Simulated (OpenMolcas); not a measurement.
# A workflow on triplet LiNH2

We compute the energy (ROHF/STO-3G), then a single-point energy (CASSCF(8,10)/STO-3G), then the energy (CASPT2(8,10)/STO-3G), then a single-point energy, then a single-point energy (SC-NEVPT2(8,10)/STO-3G), then a single-point energy, then the energy (MC-PDFT[tPBE](8,10)/STO-3G) of triplet LiNH2. 

Program for the calculation: OpenMolcas 26.06.

## (1) The system as given

The species is LiNH2 (4 atoms), meant as a triplet with charge 0. SMILES of the parent species: `[Li][NH2]`. Geometry: a GFN2-xTB relaxation, a rough one for these elements and not checked as a minimum. That shape belongs to the parent species and isn't relaxed for this state.

Bond lengths: Li1–N2 1.688 Å, N2–H3 1.015 Å, N2–H4 1.015 Å. Angles: Li1–N2–H3 128.4°, Li1–N2–H4 128.8°, H3–N2–H4 102.8°.

## (2) A single-point energy at ROHF/STO-3G (run 1)

File mol.xyz:

```xyz
4

Li    -1.564820    -0.184090    -0.148090
N      0.104230     0.011490     0.010810
H      0.699800     0.716960    -0.411820
H      0.760800    -0.544360     0.549100
```

File step1.input:

```
>>> EXPORT MOLCAS_PRINT=2

&GATEWAY
  BasLib=$CurrDir
  Coord=mol.xyz
  Basis=STO-3G
  Group=NoSym

&SEWARD

&SCF
  UHF
  Spin=3
  PrOrbitals=1 1

&RASSCF
  FileOrb=$Project.UnaOrb
  Spin=3
  Nactel=2 0 0
  Inactive=5
  Ras2=2
  OutOrbitals=Canonical
  OrbListing=Nothing
```

The basis set STO-3G is read from a file made from the Basis Set Exchange's data (not shown).

Launch:

```console
$ export MOLCAS_MEM=1860
$ pymolcas step1.input > step1.log
```

What it wrote:

```text
--- Start Module: gateway ---
[...]
--- Stop Module: gateway /rc=_RC_ALL_IS_WELL_ ---
[...]
      Basis functions           12
[...]
--- Start Module: scf ---
[...]
       Convergence after  13 Iterations
[...]
::    Total SCF energy                                -62.1851315783
[...]
      Total spin, S                                     1.0027641817
[...]
--- Stop Module: scf /rc=_RC_ALL_IS_WELL_ ---
--- Start Module: rasscf ---
[...]
      Number of active orbitals                  2
[...]
      Spin quantum number                      1.0
[...]
      Active orbitals                            2
[...]
      Number of CSFs                             1
[...]
      Number of root(s) required                 1
[...]
      Convergence after  7 iterations
[...]
      printout of CI-coefficients larger than  0.05 for root  1
      energy=     -62.182416
      conf/sym  11     Coeff  Weight
             1  uu   1.00000 1.00000
      Natural orbitals and occupation numbers for root  1
      sym 1:   1.000000   1.000000
      ************************************************************************************************************************
      *                                                    Final results                                                     *
[...]
::    RASSCF root number  1 Total energy:    -62.18241613
[...]
      Total electronic charge=   12.000000
      Total            charge=   -0.000000
[...]
      Dipole Moment (debye):
      Origin of the operator (angstrom)=   -0.3494   -0.0415   -0.0325
                   X=  6.3990E+00               Y=  7.5075E-01               Z=  6.0739E-01           Total=  6.4715E+00
      Quadrupole Moment (debye*angstrom):
[...]
--- Stop Module: rasscf /rc=_RC_ALL_IS_WELL_ ---
[...]
```

Run time: 2 s. Hardware: 1 thread of Intel Xeon 6975P-C (Granite Rapids), shared host; peak memory 0.37 GiB.

## (3) A single-point energy at CASSCF(8,10)/STO-3G (run 2)

mol.xyz is that of step 2.

File step2.input:

```
* H2LiN CASSCF

&GATEWAY
  BasLib=$CurrDir
  Coord=mol.xyz
  Basis=STO-3G
  Group=NoSym

&SEWARD

&RASSCF
  FileOrb=$CurrDir/step1.RasOrb
  Spin=3
  Nactel=8 0 0
  Inactive=2
  Ras2=10
  OrbListing=Nothing
```

The basis set STO-3G is read from a file made from the Basis Set Exchange's data (not shown).

Launch:

```console
$ export MOLCAS_MEM=1860
$ pymolcas step2.input > step2.log
```

What it wrote:

```text
--- Start Module: gateway ---
[...]
--- Stop Module: gateway /rc=_RC_ALL_IS_WELL_ ---
--- Start Module: seward ---
[...]
      Basis functions           12
--- Stop Module: seward /rc=_RC_ALL_IS_WELL_ ---
--- Start Module: rasscf ---
[...]
      Number of active orbitals                 10
[...]
      Spin quantum number                      1.0
[...]
      Active orbitals                           10
[...]
      Number of CSFs                         20790
[...]
      Number of root(s) required                 1
[...]
      Convergence after  6 iterations
[...]
      printout of CI-coefficients larger than  0.05 for root  1
      energy=     -62.240722
      conf/sym  1111111111     Coeff  Weight
             1  222uu00000   0.98125 0.96286
          1010  220uu00002  -0.05415 0.00293
          1034  2uduu000ud  -0.06600 0.00436
          1076  202uu00020  -0.07327 0.00537
      Natural orbitals and occupation numbers for root  1
      sym 1:   1.986775   1.973044   1.977753   1.001016   0.996042   0.001926   0.005239   0.008307   0.026435   0.023463
      ************************************************************************************************************************
      *                                                    Final results                                                     *
[...]
::    RASSCF root number  1 Total energy:    -62.24072210
[...]
      Total electronic charge=   12.000000
      Total            charge=   -0.000000
[...]
      Dipole Moment (debye):
      Origin of the operator (angstrom)=   -0.3494   -0.0415   -0.0325
                   X=  6.3847E+00               Y=  7.4887E-01               Z=  6.0621E-01           Total=  6.4570E+00
      Quadrupole Moment (debye*angstrom):
[...]
--- Stop Module: rasscf /rc=_RC_ALL_IS_WELL_ ---
[...]
```

Wall time 2.1 s (1 thread of Intel Xeon 6975P-C (Granite Rapids), shared host); peak memory 0.37 GiB.

## (4) The energy at CASPT2(8,10)/STO-3G (run 3)

mol.xyz is that of step 3.

File step3.input:

```
* H2LiN CASPT2
&GATEWAY
BasLib
$CurrDir
Coord
mol.xyz
Basis
STO-3G
Group
NoSym
&SEWARD
&RASSCF
FileOrb
$CurrDir/step2.RasOrb
Spin
3
Nactel
8 0 0
Inactive
2
Ras2
10
OrbListing
Nothing
&CASPT2
IPEA
0.25
Imaginary
0.1
Frozen
1
```

The basis set STO-3G is read from a file made from the Basis Set Exchange's data (not shown).

Launch:

```console
$ export MOLCAS_MEM=1860
$ pymolcas step3.input > step3.log
```

What it wrote:

```text
--- Start Module: gateway ---
[...]
--- Stop Module: gateway /rc=_RC_ALL_IS_WELL_ ---
[...]
      Basis functions           12
[...]
--- Start Module: rasscf ---
[...]
      Number of active orbitals                 10
[...]
      Spin quantum number                      1.0
[...]
      Active orbitals                           10
[...]
      Number of CSFs                         20790
[...]
      Number of root(s) required                 1
[...]
      Convergence after  5 iterations
[...]
      printout of CI-coefficients larger than  0.05 for root  1
      energy=     -62.240722
      conf/sym  1111111111     Coeff  Weight
             1  222uu00000  -0.98125 0.96286
          1010  220uu00002   0.05415 0.00293
          1034  2uduu000ud   0.06600 0.00436
          1076  202uu00020   0.07327 0.00537
      Natural orbitals and occupation numbers for root  1
      sym 1:   1.986776   1.973044   1.977753   1.001016   0.996041   0.001927   0.005239   0.008306   0.026435   0.023463
      ************************************************************************************************************************
      *                                                    Final results                                                     *
[...]
::    RASSCF root number  1 Total energy:    -62.24072210
[...]
      Total electronic charge=   12.000000
      Total            charge=   -0.000000
[...]
      Dipole Moment (debye):
      Origin of the operator (angstrom)=   -0.3494   -0.0415   -0.0325
                   X=  6.3847E+00               Y=  7.4887E-01               Z=  6.0621E-01           Total=  6.4570E+00
      Quadrupole Moment (debye*angstrom):
[...]
--- Stop Module: rasscf /rc=_RC_ALL_IS_WELL_ ---
--- Start Module: caspt2 ---
[...]
 ###    WARNING: User changed nr of frozen orbitals.                         ###
 ###############################################################################
[...]
      E2 (Variational):          -0.0002435516
      Total energy:             -62.2409656485
[...]
      Reference weight:           0.99993
[...]
::    CASPT2 Root  1     Total energy:    -62.24096565
[...]
--- Stop Module: caspt2 /rc=_RC_ALL_IS_WELL_ ---
[...]
```

Wall time 5.7 s (1 thread of Intel Xeon 6975P-C (Granite Rapids), shared host); peak memory 0.37 GiB.

## (5) The energy at CASPT2[IPEA 0](8,10)/STO-3G (run 4)

mol.xyz is that of step 4.

File step4.input:

```
* H2LiN CASPT2
&gateway
baslib=$CurrDir
coord=mol.xyz
basis=STO-3G
group=NoSym
&seward
&rasscf
fileorb=$CurrDir/step2.RasOrb
spin=3
nactel=8 0 0
inactive=2
ras2=10
orblisting=Nothing
&caspt2
ipea=0
imaginary=0.1
frozen=1
```

The basis set STO-3G is read from a file made from the Basis Set Exchange's data (not shown).

Launch:

```console
$ export MOLCAS_MEM=1860
$ pymolcas step4.input > step4.log
```

What it wrote:

```text
--- Start Module: gateway ---
[...]
--- Stop Module: gateway /rc=_RC_ALL_IS_WELL_ ---
[...]
      Basis functions           12
[...]
--- Start Module: rasscf ---
[...]
      Number of active orbitals                 10
[...]
      Spin quantum number                      1.0
[...]
      Active orbitals                           10
[...]
      Number of CSFs                         20790
[...]
      Number of root(s) required                 1
[...]
      Convergence after  5 iterations
[...]
      printout of CI-coefficients larger than  0.05 for root  1
      energy=     -62.240722
      conf/sym  1111111111     Coeff  Weight
             1  222uu00000  -0.98125 0.96286
          1010  220uu00002   0.05415 0.00293
          1034  2uduu000ud   0.06600 0.00436
          1076  202uu00020   0.07327 0.00537
      Natural orbitals and occupation numbers for root  1
      sym 1:   1.986776   1.973044   1.977753   1.001016   0.996041   0.001927   0.005239   0.008306   0.026435   0.023463
      ************************************************************************************************************************
      *                                                    Final results                                                     *
[...]
::    RASSCF root number  1 Total energy:    -62.24072210
[...]
      Total electronic charge=   12.000000
      Total            charge=   -0.000000
[...]
      Dipole Moment (debye):
      Origin of the operator (angstrom)=   -0.3494   -0.0415   -0.0325
                   X=  6.3847E+00               Y=  7.4887E-01               Z=  6.0621E-01           Total=  6.4570E+00
      Quadrupole Moment (debye*angstrom):
[...]
--- Stop Module: rasscf /rc=_RC_ALL_IS_WELL_ ---
--- Start Module: caspt2 ---
[...]
 ###    WARNING: User changed nr of frozen orbitals.                         ###
 ###############################################################################
[...]
      E2 (Variational):          -0.0002512001
      Total energy:             -62.2409732970
[...]
      Reference weight:           0.99992
[...]
::    CASPT2 Root  1     Total energy:    -62.24097330
[...]
--- Stop Module: caspt2 /rc=_RC_ALL_IS_WELL_ ---
[...]
```

Wall time 5.4 s (1 thread of Intel Xeon 6975P-C (Granite Rapids), shared host); peak memory 0.37 GiB.

## (6) The energy at SC-NEVPT2(8,10)/STO-3G (run 5)

mol.xyz is that of step 5.

File step5.input:

```
&GATEWAY
 BasLib = $CurrDir
 Coord = mol.xyz
 Basis = STO-3G
 Group = NoSym

&SEWARD

&RASSCF
 FileOrb = $CurrDir/step2.RasOrb
 Spin = 3
 Nactel = 8 0 0
 Inactive = 2
 Ras2 = 10
 OrbListing = Nothing

&CASPT2
 SC-NEVPT2
 Frozen = 1
```

The basis set STO-3G is read from a file made from the Basis Set Exchange's data (not shown).

Launch:

```console
$ export MOLCAS_MEM=1860
$ pymolcas step5.input > step5.log
```

What it wrote:

```text
--- Start Module: gateway ---
[...]
--- Stop Module: gateway /rc=_RC_ALL_IS_WELL_ ---
[...]
      Basis functions           12
[...]
--- Start Module: rasscf ---
[...]
      Number of active orbitals                 10
[...]
      Spin quantum number                      1.0
[...]
      Active orbitals                           10
[...]
      Number of CSFs                         20790
[...]
      Number of root(s) required                 1
[...]
      Convergence after  5 iterations
[...]
      printout of CI-coefficients larger than  0.05 for root  1
      energy=     -62.240722
      conf/sym  1111111111     Coeff  Weight
             1  222uu00000  -0.98125 0.96286
          1010  220uu00002   0.05415 0.00293
          1034  2uduu000ud   0.06600 0.00436
          1076  202uu00020   0.07327 0.00537
      Natural orbitals and occupation numbers for root  1
      sym 1:   1.986776   1.973044   1.977753   1.001016   0.996041   0.001927   0.005239   0.008306   0.026435   0.023463
      ************************************************************************************************************************
      *                                                    Final results                                                     *
[...]
::    RASSCF root number  1 Total energy:    -62.24072210
[...]
      Total electronic charge=   12.000000
      Total            charge=   -0.000000
[...]
      Dipole Moment (debye):
      Origin of the operator (angstrom)=   -0.3494   -0.0415   -0.0325
                   X=  6.3847E+00               Y=  7.4887E-01               Z=  6.0621E-01           Total=  6.4570E+00
      Quadrupole Moment (debye*angstrom):
[...]
--- Stop Module: rasscf /rc=_RC_ALL_IS_WELL_ ---
--- Start Module: caspt2 ---
[...]
 ###    WARNING: User changed nr of frozen orbitals.                         ###
 ###############################################################################
[...]
      E2 (Variational):          -0.0002514093
[...]
      E2 (Variational):          -0.0002479727
      Total energy:             -62.2409700696
[...]
      Reference weight:           0.99992
[...]
::    SC-NEVPT2 Root  1     Total energy:    -62.24097007
[...]
--- Stop Module: caspt2 /rc=_RC_ALL_IS_WELL_ ---
[...]
```

Wall time 9.6 s (1 thread of Intel Xeon 6975P-C (Granite Rapids), shared host); peak memory 0.37 GiB.

## (7) A single-point energy at PC-NEVPT2(8,10)/STO-3G (run 6)

mol.xyz is that of step 6.

File step6.inp:

```
&gateway
baslib=$CurrDir
coord=mol.xyz
basis=STO-3G
group=NoSym
&seward
&rasscf
fileorb=$CurrDir/step2.RasOrb
spin=3
nactel=8 0 0
inactive=2
ras2=10
orblisting=Nothing
&caspt2
pc-nevpt2
frozen=1
```

The basis set STO-3G is read from a file made from the Basis Set Exchange's data (not shown).

Launch:

```console
$ export MOLCAS_MEM=1860
$ pymolcas step6.inp > step6.log
```

What it wrote:

```text
--- Start Module: gateway ---
[...]
--- Stop Module: gateway /rc=_RC_ALL_IS_WELL_ ---
[...]
      Basis functions           12
[...]
--- Start Module: rasscf ---
[...]
      Number of active orbitals                 10
[...]
      Spin quantum number                      1.0
[...]
      Active orbitals                           10
[...]
      Number of CSFs                         20790
[...]
      Number of root(s) required                 1
[...]
      Convergence after  5 iterations
[...]
      printout of CI-coefficients larger than  0.05 for root  1
      energy=     -62.240722
      conf/sym  1111111111     Coeff  Weight
             1  222uu00000  -0.98125 0.96286
          1010  220uu00002   0.05415 0.00293
          1034  2uduu000ud   0.06600 0.00436
          1076  202uu00020   0.07327 0.00537
      Natural orbitals and occupation numbers for root  1
      sym 1:   1.986776   1.973044   1.977753   1.001016   0.996041   0.001927   0.005239   0.008306   0.026435   0.023463
      ************************************************************************************************************************
      *                                                    Final results                                                     *
[...]
::    RASSCF root number  1 Total energy:    -62.24072210
[...]
      Total electronic charge=   12.000000
      Total            charge=   -0.000000
[...]
      Dipole Moment (debye):
      Origin of the operator (angstrom)=   -0.3494   -0.0415   -0.0325
                   X=  6.3847E+00               Y=  7.4887E-01               Z=  6.0621E-01           Total=  6.4570E+00
      Quadrupole Moment (debye*angstrom):
[...]
--- Stop Module: rasscf /rc=_RC_ALL_IS_WELL_ ---
--- Start Module: caspt2 ---
[...]
 ###    WARNING: User changed nr of frozen orbitals.                         ###
 ###############################################################################
[...]
      E2 (Variational):          -0.0002514093
[...]
      E2 (Variational):          -0.0002479727
      Total energy:             -62.2409700696
[...]
      Reference weight:           0.99992
[...]
::    PC-NEVPT2 Root  1     Total energy:    -62.24097351
[...]
--- Stop Module: caspt2 /rc=_RC_ALL_IS_WELL_ ---
[...]
```

Wall time 11 s (1 thread of Intel Xeon 6975P-C (Granite Rapids), shared host); peak memory 0.37 GiB.

## (8) The energy at MC-PDFT[tPBE](8,10)/STO-3G (run 7)

mol.xyz is that of step 7.

File step7.inp:

```
&GATEWAY
 BasLib=$CurrDir
 Coord=mol.xyz
 Basis=STO-3G
 Group=NoSym

&SEWARD

&RASSCF
 FileOrb=$CurrDir/step2.RasOrb
 Spin=3
 Nactel=8 0 0
 Inactive=2
 Ras2=10
 OrbListing=Nothing

&MCPDFT
 KSDFT=T:PBE
```

The basis set STO-3G is read from a file made from the Basis Set Exchange's data (not shown).

Launch:

```console
$ export MOLCAS_MEM=1860
$ pymolcas step7.inp > step7.log
```

What it wrote:

```text
--- Start Module: gateway ---
[...]
--- Stop Module: gateway /rc=_RC_ALL_IS_WELL_ ---
[...]
      Basis functions           12
[...]
--- Start Module: rasscf ---
[...]
      Number of active orbitals                 10
[...]
      Spin quantum number                      1.0
[...]
      Active orbitals                           10
[...]
      Number of CSFs                         20790
[...]
      Number of root(s) required                 1
[...]
      Convergence after  5 iterations
[...]
      printout of CI-coefficients larger than  0.05 for root  1
      energy=     -62.240722
      conf/sym  1111111111     Coeff  Weight
             1  222uu00000  -0.98125 0.96286
          1010  220uu00002   0.05415 0.00293
          1034  2uduu000ud   0.06600 0.00436
          1076  202uu00020   0.07327 0.00537
      Natural orbitals and occupation numbers for root  1
      sym 1:   1.986776   1.973044   1.977753   1.001016   0.996041   0.001927   0.005239   0.008306   0.026435   0.023463
      ************************************************************************************************************************
      *                                                    Final results                                                     *
[...]
::    RASSCF root number  1 Total energy:    -62.24072210
[...]
      Total electronic charge=   12.000000
      Total            charge=   -0.000000
[...]
      Dipole Moment (debye):
      Origin of the operator (angstrom)=   -0.3494   -0.0415   -0.0325
                   X=  6.3847E+00               Y=  7.4887E-01               Z=  6.0621E-01           Total=  6.4570E+00
      Quadrupole Moment (debye*angstrom):
[...]
--- Stop Module: rasscf /rc=_RC_ALL_IS_WELL_ ---
[...]
--- Start Module: mcpdft ---
[...]
 ###    WARNING: Deprecation warning: KSDF should be replaced                ###
 ###    with FUNC keyword                                                    ###
 ###############################################################################
[...]
::    MCPDFT root number  1 Total energy:    -62.41813066
--- Stop Module: mcpdft /rc=_RC_ALL_IS_WELL_ ---
[...]
```

Run time: 3 s. Hardware: 1 thread of Intel Xeon 6975P-C (Granite Rapids), shared host; peak memory 0.37 GiB.

## (9) Results

```
                                                          quantity         value
                                  run 1, ROHF/STO-3G: total energy  -62.18242 Eh
                                 run 1, ROHF/STO-3G: dipole moment        6.47 D
                          run 2, CASSCF(8,10)/STO-3G: total energy  -62.24072 Eh
        run 2, CASSCF(8,10)/STO-3G: dipole moment (CASSCF density)        6.46 D
                          run 3, CASPT2(8,10)/STO-3G: total energy  -62.24097 Eh
        run 3, CASPT2(8,10)/STO-3G: dipole moment (CASSCF density)        6.46 D
                  run 4, CASPT2[IPEA 0](8,10)/STO-3G: total energy  -62.24097 Eh
run 4, CASPT2[IPEA 0](8,10)/STO-3G: dipole moment (CASSCF density)        6.46 D
                       run 5, SC-NEVPT2(8,10)/STO-3G: total energy  -62.24097 Eh
     run 5, SC-NEVPT2(8,10)/STO-3G: dipole moment (CASSCF density)        6.46 D
                       run 6, PC-NEVPT2(8,10)/STO-3G: total energy  -62.24097 Eh
     run 6, PC-NEVPT2(8,10)/STO-3G: dipole moment (CASSCF density)        6.46 D
                   run 7, MC-PDFT[tPBE](8,10)/STO-3G: total energy  -62.41813 Eh
 run 7, MC-PDFT[tPBE](8,10)/STO-3G: dipole moment (CASSCF density)        6.46 D
```

**Reading.** Mulliken charges (run 1, ROHF/STO-3G) run from -0.24 on N2 to +0.21 on H4; they depend strongly on the basis. Mulliken charges (run 3, CASPT2(8,10)/STO-3G) of the CASSCF density run from -0.23 on Li1 to +0.20 on H4. Mulliken charges (run 5, SC-NEVPT2(8,10)/STO-3G) of the CASSCF density run from -0.23 on Li1 to +0.20 on H4. Mulliken charges (run 6, PC-NEVPT2(8,10)/STO-3G) of the CASSCF density run from -0.23 on Li1 to +0.20 on H4; they depend strongly on the basis.
